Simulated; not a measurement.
Surface energy of the (111) face of bcc Nb at several levels of theory

No measured value is used here.

```tsv
level (code)	value (J/m²)
LDA	[?]
PBE	2.36
r²SCAN	2.50
```

Q: Fill in the missing entries.

A: 
- LDA, value (J/m²): 2.72

Computed faces are unreconstructed. Each level is taken at its own relaxed cell. The program's density-functional and Hartree–Fock values are scalar-relativistic unless marked +SOC, with PAW data made under PBE.
